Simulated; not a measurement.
# Rutile MgF2: elastic constant C13 by level of theory

No measured value is used here.

| level (code) | value (GPa) | cell (Å³/atom) |
|---|---|---|
| LDA | 72.2 | 10.42 |
| PBE | 57.4 | 11.38 |
| PBEsol | 62.0 | 10.98 |
| r²SCAN | ? | 10.84 |

Fill in the missing entries.


- r²SCAN, value (GPa): 65.2

Each level is taken at its own relaxed cell. Cutoffs differ between the levels. The program's density-functional and Hartree–Fock values are scalar-relativistic unless marked +SOC, with PAW data made under PBE.
